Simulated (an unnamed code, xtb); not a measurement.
# Two structures of C4HO−

Structure a is `[C-]#CC=C=O`, a singlet and structure b is a singlet given by its coordinates. Both are isolated ions in the gas phase, relaxed with r2SCAN-D4/def2-SVPD.

a (Å):

```xyz
6

C     0.5057    0.9858   -0.7731
C     1.4853    0.0502    1.5480
C    -0.6324    0.5783   -1.3233
C     1.0011    0.4670    0.4662
O    -1.6490    0.2048   -1.8012
H     1.0401    1.7592   -1.3505
```

b (Å):

```xyz
6

C     0.0000    0.0000   -1.9448
C     0.0000    0.0000   -0.7036
C     0.0000    0.0000    0.6438
C     0.0000    0.0000    1.9014
O     0.0000    0.0000    3.1177
H     0.0000    0.0000   -3.0145
```

Close contacts (Å): C1–C2 1.24, C2–C3 1.35, C3–C4 1.26, C4–O5 1.22, C1–H6 1.07.

Question: Estimate which is lower in electronic energy at CCSD(T)/def2-SVPD + ΔMP2/def2-TZVPPD, and by roughly how much.

Answer: The CCSD(T)/def2-SVPD + ΔMP2/def2-TZVPPD calculation puts structure b lower, by 113.8 kJ/mol.

How the difference moves with the method:

| level | geometry | E(b) − E(a) (kJ/mol) | departure from the last row (kJ/mol) | job, with rough time for the two |
| --- | --- | --- | --- | --- |
| GFN2-xTB | GFN2-xTB | −165.9 | −52.1 | optimisation |
| HF/STO-3G | GFN2-xTB | −137.3 | −23.5 | single point, 0.2 s |
| r2SCAN-D4/def2-SVPD//GFN2-xTB | GFN2-xTB | −161.3 | −47.5 | single point, 3.9 s |
| r2SCAN-D4/def2-SVPD | r2SCAN-D4/def2-SVPD | −146.5 | −32.7 | optimisation, 28 s |
| HF/def2-SVPD | r2SCAN-D4/def2-SVPD | −100.0 | +13.7 | part of the CCSD(T) run |
| MP2/def2-SVPD | r2SCAN-D4/def2-SVPD | −144.8 | −31.0 | part of the CCSD(T) run |
| CCSD(T)/def2-SVPD | r2SCAN-D4/def2-SVPD | −117.1 | −3.3 | single point |
| CCSD(T)/def2-SVPD + ΔMP2/def2-TZVPPD | r2SCAN-D4/def2-SVPD | −113.8 |  | single point, 23 s |

None of the levels shown reverses the order. The largest departure from CCSD(T)/def2-SVPD + ΔMP2/def2-TZVPPD is that of GFN2-xTB, 52.1 kJ/mol. The last row adds to CCSD(T) the change of the MP2 difference between the two basis sets, here +3.3 kJ/mol.

With harmonic frequencies from r2SCAN-D4/def2-SVPD (ideal gas, rigid rotor, one conformer each, 298.15 K, 1 atm): on the last row, ΔE + ΔZPE = −115.0, ΔH = −112.7, ΔG = −111.3 kJ/mol.

The correlated steps freeze 5 core orbitals. Codes used: unnamed code, xtb 6.7.1; the last row on 2 threads of Arm Neoverse V1 on a shared host.
